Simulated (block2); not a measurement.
**BNH2 (SMILES B[N]): a chain of runs**

Wanted: the energy (DMRG/STO-3G), then the energy (DMRG/STO-3G), then the energy (DMRG/STO-3G), then the energy (DMRG/STO-3G), then a single-point energy (DMRG/STO-3G), then a single-point energy (DMRG/STO-3G) of BNH2. The job is set up through a Python script.

Program for the calculation: block2 0.5.4.

## Step 1: Starting point

BNH2: 4 atoms, total charge 0, spin state triplet. SMILES: `B[N]`. Geometry: relaxed at GFN2-xTB.

Bond lengths: B1–N2 1.312 Å, B1–H3 1.184 Å, B1–H4 1.184 Å. Angles: N2–B1–H3 118.7°, N2–B1–H4 118.7°, H3–B1–H4 122.6°.

## Step 2: A single-point energy at DMRG/STO-3G (start occupation bias 0.3) (run 2)

block2_dmrg.py reads:

```python
import numpy as np
from pyscf import gto, scf
from pyblock2._pyscf.ao2mo import integrals as itg
from pyblock2.driver.core import DMRGDriver, SymmetryTypes

mol = gto.M(atom="""
B     -0.035750     0.006580    -0.023930
N      1.041780    -0.191660     0.697680
H     -1.056920    -0.473990     0.334600
H      0.050890     0.659060    -1.008340
""", basis="sto-3g", charge=0, spin=2, verbose=3)
print("nao = %d" % (mol.nao))
mf = scf.ROHF(mol)
mf.conv_tol = 1e-10
mf.max_cycle = 200
mf.kernel()
if not mf.converged:
    mf = mf.newton().run(mf.mo_coeff, mf.mo_occ)
print(f"SCF energy = {mf.e_tot:.10f}")
ncas, n_elec, spin, ecore, h1e, g2e, orb_sym = itg.get_rhf_integrals(mf, ncore=2, ncas=10, pg_symm=False, g2e_symm=1)
dmrg = DMRGDriver(scratch="./tmp", symm_type=SymmetryTypes.SU2, stack_mem=1500 << 20, n_threads=1)
idx = dmrg.orbital_reordering(h1e, g2e, method="fiedler")
print("orbital order:", idx.tolist())
h1e = h1e[np.ix_(idx, idx)]
g2e = g2e[np.ix_(idx, idx, idx, idx)]
orb_sym = np.array(orb_sym)[idx]
dmrg.initialize_system(n_sites=ncas, n_elec=n_elec, spin=spin, orb_sym=orb_sym)
mpo = dmrg.get_qc_mpo(h1e=h1e, g2e=g2e, ecore=ecore, iprint=1)
occs = np.array([1.7] * 4 + [1.0] * 2 + [0.3] * 4)[idx]
psi = dmrg.get_random_mps(tag="GS", bond_dim=5, nroots=1, occs=occs)
bond_dims = [5] * 3 + [10] * 4
noises = [0.0001] * 3 + [1e-05] * 4 + [0]
thrds = [1e-08] * 7
e = dmrg.dmrg(mpo, psi, n_sweeps=13, tol=1e-06, bond_dims=bond_dims, noises=noises, thrds=thrds, iprint=2)
ms, dws, es = dmrg.get_dmrg_results()
print("max discarded weight = %.3e" % (dws[-1]))
print("total energy = %.10f" % (e))
```

Command:

```
$ python block2_dmrg.py
```

Standard output:

```text
nao = 12
converged SCF energy = -79.1842297527133
SCF energy = -79.1842297527
orbital order: [7, 8, 2, 1, 3, 9, 6, 5, 0, 4]
integral symmetrize error =  0.0
integral cutoff error =  0.0
mpo terms =       6119

[... 67 lines left out ...]
 --> Site =    3-   4 .. Mmps =    5 Ndav =   4 E =    -79.2242717027 Error = 1.69e-04 FLOPS = 8.68e+07 Tdav = 0.00 T = 0.01
[... 51 lines left out ...]
 <-- Site =    7-   8 .. Mmps =    9 Ndav =   1 E =    -79.2397544036 Error = 0.00e+00 FLOPS = 1.30e+08 Tdav = 0.00 T = 0.00
[... 37 lines left out ...]
 <-- Site =    5-   6 .. Mmps =   10 Ndav =   4 E =    -79.2404466737 Error = 5.92e-05 FLOPS = 6.38e+08 Tdav = 0.00 T = 0.02
 <-- Site =    4-   5 .. Mmps =   10 Ndav =   4 E =    -79.2407383512 Error = 1.55e-04 FLOPS = 4.10e+08 Tdav = 0.00 T = 0.02
 <-- Site =    3-   4 .. Mmps =   10 Ndav =   4 E =    -79.2405885674 Error = 1.21e-04 FLOPS = 6.53e+08 Tdav = 0.00 T = 0.01
 <-- Site =    2-   3 .. Mmps =   10 Ndav =   4 E =    -79.2405658074 Error = 5.62e-05 FLOPS = 4.16e+08 Tdav = 0.00 T = 0.01
 <-- Site =    1-   2 .. Mmps =   10 Ndav =   3 E =    -79.2405607695 Error = 5.52e-05 FLOPS = 1.90e+08 Tdav = 0.00 T = 0.01
 <-- Site =    0-   1 .. Mmps =    9 Ndav =   2 E =    -79.2404424423 Error = 2.84e-21 FLOPS = 3.66e+07 Tdav = 0.00 T = 0.00
[... 8 lines left out ...]
max discarded weight = 1.548e-04
total energy = -79.2407383512
```

Run time: 1.7 s. Hardware: 1 thread of Arm Neoverse V1, shared host; peak memory 0.22 GiB.

## Step 3: The energy at DMRG/STO-3G (start occupation bias 0.3) (run 3)

run_dmrg.py reads:

```python
import numpy as np
from pyscf import gto, scf
from pyblock2._pyscf.ao2mo import integrals as itg
from pyblock2.driver.core import DMRGDriver, SymmetryTypes

mol = gto.M(atom="""
B     -0.035750     0.006580    -0.023930
N      1.041780    -0.191660     0.697680
H     -1.056920    -0.473990     0.334600
H      0.050890     0.659060    -1.008340
""", basis="sto-3g", charge=0, spin=2, verbose=4)
print("basis functions                = %d" % (mol.nao))
mf = scf.ROHF(mol)
mf.conv_tol = 1e-10
mf.max_cycle = 200
mf.kernel()
if not mf.converged:
    mf = mf.newton().run(mf.mo_coeff, mf.mo_occ)
print(f"reference energy               = {mf.e_tot:.10f}")
ncas, n_elec, spin, ecore, h1e, g2e, orb_sym = itg.get_rhf_integrals(mf, ncore=2, ncas=10, pg_symm=False, g2e_symm=1)
drv = DMRGDriver(scratch="./tmp", symm_type=SymmetryTypes.SU2, stack_mem=1500 << 20, n_threads=1)
# orbital ordering
idx = drv.orbital_reordering(h1e, g2e, method="fiedler")
print("orbital order:", idx.tolist())
h1e = h1e[np.ix_(idx, idx)]
g2e = g2e[np.ix_(idx, idx, idx, idx)]
orb_sym = np.array(orb_sym)[idx]
drv.initialize_system(n_sites=ncas, n_elec=n_elec, spin=spin, orb_sym=orb_sym)
mpo = drv.get_qc_mpo(h1e=h1e, g2e=g2e, ecore=ecore, iprint=0)
occs = np.array([1.7] * 4 + [1.0] * 2 + [0.3] * 4)[idx]
mps = drv.get_random_mps(tag="GS", bond_dim=10, nroots=1, occs=occs)
bond_dims = [10] * 3 + [20] * 4
noises = [0.0001] * 3 + [1e-05] * 4 + [0]
thrds = [1e-08] * 7
e = drv.dmrg(mpo, mps, n_sweeps=13, tol=1e-06, bond_dims=bond_dims, noises=noises, thrds=thrds, iprint=2)
ms, dws, es = drv.get_dmrg_results()
print("max discarded weight           = %.3e" % (dws[-1]))
print("E(final)                       = %.10f" % (e))
```

Command:

```
$ python run_dmrg.py
```

Standard output:

```text
[INPUT] verbose = 4
[... 130 lines left out ...]
 <-- Site =    8-   9 .. Mmps =    3 Ndav =   1 E =    -79.2338321867 Error = 0.00e+00 FLOPS = 2.75e+07 Tdav = 0.00 T = 0.00
[... 57 lines left out ...]
 --> Site =    4-   5 .. Mmps =   20 Ndav =   5 E =    -79.2513627486 Error = 3.22e-04 FLOPS = 1.44e+09 Tdav = 0.01 T = 0.04
[... 52 lines left out ...]
 <-- Site =    5-   6 .. Mmps =   20 Ndav =   3 E =    -79.2507196276 Error = 1.65e-05 FLOPS = 1.48e+09 Tdav = 0.00 T = 0.03
 <-- Site =    4-   5 .. Mmps =   20 Ndav =   5 E =    -79.2513217415 Error = 2.81e-04 FLOPS = 1.36e+09 Tdav = 0.01 T = 0.04
 <-- Site =    3-   4 .. Mmps =   20 Ndav =   5 E =    -79.2510439344 Error = 1.79e-04 FLOPS = 1.65e+09 Tdav = 0.00 T = 0.02
 <-- Site =    2-   3 .. Mmps =   20 Ndav =   4 E =    -79.2508624575 Error = 8.06e-05 FLOPS = 1.07e+09 Tdav = 0.00 T = 0.02
 <-- Site =    1-   2 .. Mmps =   20 Ndav =   2 E =    -79.2506718763 Error = 5.38e-19 FLOPS = 4.42e+08 Tdav = 0.00 T = 0.01
 <-- Site =    0-   1 .. Mmps =   11 Ndav =   1 E =    -79.2506718763 Error = 2.59e-21 FLOPS = 8.36e+07 Tdav = 0.00 T = 0.01
[... 8 lines left out ...]
max discarded weight           = 2.808e-04
E(final)                       = -79.2513217415
```

Wall time 2.5 s (1 thread of Arm Neoverse V1, shared host); peak memory 0.22 GiB.

Runs 4 to 6 aren't shown in full; the table further down has their settings and results.

## Step 4: The energy at DMRG/STO-3G (start occupation bias 0.3) (run 7)

dmrg.py reads:

```python
import numpy as np
from pyscf import gto, scf
from pyblock2._pyscf.ao2mo import integrals as itg
from pyblock2.driver.core import DMRGDriver, SymmetryTypes

geom = """
B     -0.035750     0.006580    -0.023930
N      1.041780    -0.191660     0.697680
H     -1.056920    -0.473990     0.334600
H      0.050890     0.659060    -1.008340
"""
mol = gto.M(
    atom=geom,
    basis="sto-3g",
    spin=2,
    verbose=4,
    max_memory=2000,
)
print("nao                      = %d" % (mol.nao))
mf = scf.ROHF(mol)
mf.conv_tol = 1e-10
mf.max_cycle = 200
mf.kernel()
if not mf.converged:
    mf = mf.newton().run(mf.mo_coeff, mf.mo_occ)
print(f"reference energy         = {mf.e_tot:.10f}")
ncas, n_elec, spin, ecore, h1e, g2e, orb_sym = itg.get_rhf_integrals(mf, ncore=2, ncas=10, pg_symm=False, g2e_symm=1)
driver = DMRGDriver(scratch="./tmp", symm_type=SymmetryTypes.SU2, stack_mem=1500 << 20, n_threads=1)
# order the orbitals along the chain
idx = driver.orbital_reordering(h1e, g2e, method="fiedler")
print("orbital order:", idx.tolist())
h1e = h1e[np.ix_(idx, idx)]
g2e = g2e[np.ix_(idx, idx, idx, idx)]
orb_sym = np.array(orb_sym)[idx]
driver.initialize_system(n_sites=ncas, n_elec=n_elec, spin=spin, orb_sym=orb_sym)
mpo = driver.get_qc_mpo(h1e=h1e, g2e=g2e, ecore=ecore, iprint=0)
occs = np.array([1.7] * 4 + [1.0] * 2 + [0.3] * 4)[idx]
ket = driver.get_random_mps(tag="GS", bond_dim=50, nroots=1, occs=occs)
bond_dims = [50] * 3 + [100] * 4
noises = [0.0001] * 3 + [1e-05] * 4 + [0]
thrds = [1e-08] * 7
e = driver.dmrg(mpo, ket, n_sweeps=13, tol=1e-06, bond_dims=bond_dims, noises=noises, thrds=thrds, iprint=2)
ms, dws, es = driver.get_dmrg_results()
print("DW                       = %.3e" % (dws[-1]))
print("E(final)                 = %.10f" % (e))
```

Command:

```
$ python dmrg.py
```

Standard output:

```text
[INPUT] verbose = 4
[... 115 lines left out ...]
 --> Site =    3-   4 .. Mmps =   50 Ndav =   5 E =    -79.2546353179 Error = 2.22e-05 FLOPS = 2.75e+09 Tdav = 0.02 T = 0.07
[... 51 lines left out ...]
 <-- Site =    7-   8 .. Mmps =   10 Ndav =   1 E =    -79.2548510637 Error = 0.00e+00 FLOPS = 1.27e+09 Tdav = 0.00 T = 0.02
[... 37 lines left out ...]
 <-- Site =    5-   6 .. Mmps =   91 Ndav =   1 E =    -79.2548514193 Error = 3.07e-21 FLOPS = 2.72e+09 Tdav = 0.01 T = 0.15
 <-- Site =    4-   5 .. Mmps =  100 Ndav =   3 E =    -79.2548652280 Error = 3.23e-06 FLOPS = 3.74e+09 Tdav = 0.09 T = 0.27
 <-- Site =    3-   4 .. Mmps =  100 Ndav =   4 E =    -79.2548644965 Error = 2.87e-06 FLOPS = 3.45e+09 Tdav = 0.05 T = 0.14
 <-- Site =    2-   3 .. Mmps =  100 Ndav =   2 E =    -79.2548542592 Error = 2.22e-19 FLOPS = 2.42e+09 Tdav = 0.01 T = 0.06
 <-- Site =    1-   2 .. Mmps =   62 Ndav =   1 E =    -79.2548542592 Error = 1.22e-19 FLOPS = 1.55e+09 Tdav = 0.00 T = 0.04
 <-- Site =    0-   1 .. Mmps =   41 Ndav =   1 E =    -79.2548542592 Error = 1.67e-20 FLOPS = 5.17e+08 Tdav = 0.00 T = 0.02
[... 8 lines left out ...]
DW                       = 3.234e-06
E(final)                 = -79.2548652280
```

Run time: 6.6 s. Hardware: 1 thread of Arm Neoverse V1, shared host; peak memory 0.25 GiB.

## Step 5: All runs side by side

| run | bond dims | bond dimension | energy (Eh) | wall time |
| --- | --- | --- | --- | --- |
| 2 | (5, 10) | 10 | -79.240738 | 1.7 s |
| 3 | (10, 20) | 20 | -79.251322 | 2.5 s |
| 4 | (17, 35) | 35 | -79.254472 | 2.9 s |
| 5 | (25, 50) | 50 | -79.254765 | 4.5 s |
| 6 | (37, 75) | 75 | -79.254842 | 5.1 s |
| 7 | (50, 100) | 100 | -79.254865 | 6.6 s |

Convergence of the total energy of triplet BNH2 with the bond dimension, against the last point:

| bond dimension | from the last (mEh) | wall time |
| --- | --- | --- |
| 10 | +14.127 | 1.7 s |
| 20 | +3.543 | 2.5 s |
| 35 | +0.394 | 2.9 s |
| 50 | +0.100 | 4.5 s |
| 75 | +0.023 | 5.1 s |
| 100 | +0.000 | 6.6 s |

## Step 6: What came out

```
                        quantity         value
run 7, DMRG/STO-3G: total energy  -79.25487 Eh
```

**Reading.** For the total energy of triplet BNH2 to stay within 10 mEh of the last point, 20 is the least that serves (2.5 s against 6.6 s). For the total energy of triplet BNH2 to stay within 2 mEh of the last point, 35 is the least that serves (2.9 s against 6.6 s). In runs 2, 3, 4, 5, 6, 7 the basis is minimal, so dipoles, gaps and forces are rough. All runs together took 23 s, the longest 6.6 s.
